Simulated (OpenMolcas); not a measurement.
**C5H12S (neopentyl mercaptan): a chain of runs**

We compute the energy (HF/ANO-R1), then the energy (CASSCF(10,10)/ANO-R1), then the energy (CASPT2(10,10)/ANO-R1) of C5H12S (neopentyl mercaptan). 

The results are computed with OpenMolcas 26.06.

## Step 1: The structure to begin with

C5H12S: 18 atoms, total charge 0, spin state singlet. As SMILES, `CC(C)(C)CS`. Geometry: relaxed at GFN2-xTB. This is one conformer, not always the lowest.

Some bond lengths: C1–C2 1.530 Å, C2–C3 1.532 Å, C2–C4 1.528 Å, C2–C5 1.533 Å, C5–S6 1.826 Å, C1–H7 1.087 Å, C1–H8 1.088 Å, C1–H9 1.089 Å, C3–H10 1.088 Å, C3–H11 1.087 Å, C3–H12 1.088 Å, C4–H13 1.088 Å, C4–H14 1.087 Å, C4–H15 1.087 Å, C5–H16 1.090 Å, C5–H17 1.090 Å. Some angles: C1–C2–C3 109.3°, C1–C2–C4 109.8°, C1–C2–C5 110.7°, C3–C2–C4 109.7°, C3–C2–C5 107.4°, C4–C2–C5 109.9°, C2–C5–S6 115.3°, C2–C1–H7 110.1°, C2–C1–H8 110.8°, C2–C1–H9 110.8°.

## Step 2: A single-point energy at HF/ANO-R1 (sfX2C, RICD fitting) (run 1)

Input file coord.xyz:

```xyz
18

C     -0.645590    -1.304610    -0.257370
C      0.189590    -0.041280    -0.042770
C      1.554380    -0.429680     0.535380
C      0.381610     0.685480    -1.373510
C     -0.487420     0.891950     0.968280
S     -2.143560     1.493740     0.487780
H     -0.109120    -2.002380    -0.895860
H     -1.590570    -1.066480    -0.740710
H     -0.850300    -1.798520     0.691160
H      2.162340     0.453930     0.716540
H      2.085710    -1.073750    -0.161160
H      1.436930    -0.964740     1.475420
H      1.026020     1.552630    -1.246440
H      0.835770     0.022490    -2.105540
H     -0.575580     1.024940    -1.762300
H     -0.586720     0.410010     1.941170
H      0.100610     1.802090     1.087800
H     -2.784090     0.344180     0.682110
```

Input file step1.input:

```
* C5H12S Hartree-Fock

&GATEWAY
  Coord=coord.xyz
  Basis=ANO-R1
  Group=NoSym
  RICD

&SEWARD

&SCF
  PrOrbitals=1 1
```

Command:

```sh
$ export MOLCAS_MEM=1860
$ pymolcas step1.input > step1.log
```

Standard output:

```text
--- Start Module: gateway ---
[...]
--- Stop Module: gateway /rc=_RC_ALL_IS_WELL_ ---
--- Start Module: seward ---
[...]
      Basis functions          148
--- Stop Module: seward /rc=_RC_ALL_IS_WELL_ ---
[...]
--- Start Module: scf ---
[...]
       Convergence after  11 Iterations
[...]
::    Total SCF energy                               -595.0890446157
[...]
      Total spin, S                                     0.0000000000
[...]
      Total electronic charge=   58.000000
      Total            charge=   -0.000000
[...]
      Dipole Moment (debye):
      Origin of the operator (angstrom)=   -0.5330    0.4235    0.1272
                   X=  1.0143E+00               Y= -1.2444E+00               Z=  3.0449E-01           Total=  1.6341E+00
      Quadrupole Moment (debye*angstrom):
[...]
--- Stop Module: scf /rc=_RC_ALL_IS_WELL_ ---
[...]
```

It took 18 s on 1 thread of Arm Neoverse V1, shared host; peak memory 0.11 GiB.

## Step 3: A single-point energy at CASSCF(10,10)/ANO-R1 (sfX2C, RICD fitting) (run 2)

coord.xyz is that of step 2.

Input file step2.inp:

```
>>> EXPORT MOLCAS_PRINT=2

&GATEWAY
  Coord = coord.xyz
  Basis = ANO-R1
  Group = NoSym
  RICD

&SEWARD

&RASSCF
  FileOrb = $CurrDir/step1.ScfOrb
  Spin = 1
  Nactel = 10 0 0
  Inactive = 24
  Ras2 = 10
  OrbListing = Nothing
  OrbAppear = Compact
```

Command:

```sh
$ export MOLCAS_MEM=1860
$ pymolcas step2.inp > step2.log
```

Standard output:

```text
--- Start Module: gateway ---
[...]
--- Stop Module: gateway /rc=_RC_ALL_IS_WELL_ ---
--- Start Module: seward ---
[...]
      Basis functions          148
--- Stop Module: seward /rc=_RC_ALL_IS_WELL_ ---
[...]
--- Start Module: rasscf ---
[...]
      Number of active orbitals                 10
[...]
      Spin quantum number                      0.0
[...]
      Active orbitals                           10
[...]
      Number of CSFs                         19404
[...]
      Number of root(s) required                 1
[...]
      Convergence after 55 iterations
[...]
      printout of CI-coefficients larger than  0.05 for root  1
      energy=    -595.178722
      conf/sym  1111111111     Coeff  Weight
             1  2222200000   0.97087 0.94259
            29  2222002000  -0.07230 0.00523
            36  2222000020  -0.05245 0.00275
            48  222udu00d0   0.05644 0.00319
           102  2220220000  -0.08043 0.00647
           133  2u2d2ud000  -0.05878 0.00346
[...]
      Natural orbitals and occupation numbers for root  1
      sym 1:   1.996301   1.978723   1.983355   1.964522   1.959707   0.034958   0.028523   0.016656   0.019593   0.017662
      ************************************************************************************************************************
      *                                                    Final results                                                     *
[...]
::    RASSCF root number  1 Total energy:   -595.17872187
[...]
      Total electronic charge=   58.000000
      Total            charge=   -0.000000
[...]
      Dipole Moment (debye):
      Origin of the operator (angstrom)=   -0.5330    0.4235    0.1272
                   X=  9.7344E-01               Y= -1.2275E+00               Z=  2.9730E-01           Total=  1.5946E+00
      Quadrupole Moment (debye*angstrom):
[...]
```

Run time: 83 s. Hardware: 1 thread of Arm Neoverse V1, shared host; peak memory 0.11 GiB.

## Step 4: A single-point energy at CASPT2(10,10)/ANO-R1 (sfX2C, RICD fitting, ipea shift 0.25 Eh, pt2 variant SS) (run 3)

coord.xyz is that of step 3.

Input file step3.inp:

```
* C5H12S CASPT2
>>> EXPORT MOLCAS_PRINT=2
&gateway
coord = coord.xyz
basis = ANO-R1
group = NoSym
ricd
&seward
&rasscf
fileorb = $CurrDir/step2.RasOrb
spin = 1
nactel = 10 0 0
inactive = 24
ras2 = 10
orblisting = Nothing
orbappear = Compact
&caspt2
imaginary = 0.2
```

Command:

```sh
$ export MOLCAS_MEM=1860
$ pymolcas step3.inp > step3.log
```

Standard output:

```text
[...]
      Basis functions          148
[...]
--- Start Module: rasscf ---
[...]
      Number of active orbitals                 10
[...]
      Spin quantum number                      0.0
[...]
      Active orbitals                           10
[...]
      Number of CSFs                         19404
[...]
      Number of root(s) required                 1
[...]
      Convergence after  5 iterations
[...]
      printout of CI-coefficients larger than  0.05 for root  1
      energy=    -595.178722
      conf/sym  1111111111     Coeff  Weight
             1  2222200000  -0.97087 0.94259
            29  2222002000   0.07231 0.00523
            36  2222000020   0.05245 0.00275
            48  222udu00d0  -0.05645 0.00319
           102  2220220000   0.08043 0.00647
           133  2u2d2ud000   0.05878 0.00346
[...]
      Natural orbitals and occupation numbers for root  1
      sym 1:   1.996302   1.978727   1.983354   1.964523   1.959704   0.034955   0.028522   0.016657   0.019593   0.017662
      ************************************************************************************************************************
      *                                                    Final results                                                     *
[...]
::    RASSCF root number  1 Total energy:   -595.17872187
[...]
      Total electronic charge=   58.000000
      Total            charge=   -0.000000
[...]
      Dipole Moment (debye):
      Origin of the operator (angstrom)=   -0.5330    0.4235    0.1272
                   X=  9.7350E-01               Y= -1.2275E+00               Z=  2.9730E-01           Total=  1.5947E+00
      Quadrupole Moment (debye*angstrom):
[...]
      E2 (Variational):          -0.8064670360
      Total energy:            -595.9851889080
[...]
      Reference weight:           0.78254
[...]
::    CASPT2 Root  1     Total energy:   -595.98518891
[...]
```

It took 45 s on 1 thread of Arm Neoverse V1, shared host; peak memory 0.19 GiB.

## Step 5: What came out

| quantity | value |
| --- | --- |
| run 1, HF/ANO-R1: total energy | -595.08904 Eh |
| run 1, HF/ANO-R1: dipole moment | 1.63 D |
| run 1, HF/ANO-R1: HOMO energy | -9.40 eV |
| run 1, HF/ANO-R1: LUMO energy | 3.32 eV |
| run 1, HF/ANO-R1: HOMO–LUMO gap | 12.72 eV |
| run 2, CASSCF(10,10)/ANO-R1: total energy | -595.17872 Eh |
| run 2, CASSCF(10,10)/ANO-R1: dipole moment (CASSCF density) | 1.59 D |
| run 3, CASPT2(10,10)/ANO-R1: total energy | -595.98519 Eh |
| run 3, CASPT2(10,10)/ANO-R1: dipole moment (CASSCF density) | 1.59 D |

Mulliken charges (run 2, CASSCF(10,10)/ANO-R1) run from -0.16 on S6 to +0.11 on C2. Mulliken charges (run 3, CASPT2(10,10)/ANO-R1) of the CASSCF density run from -0.16 on S6 to +0.11 on C2; they depend strongly on the basis.
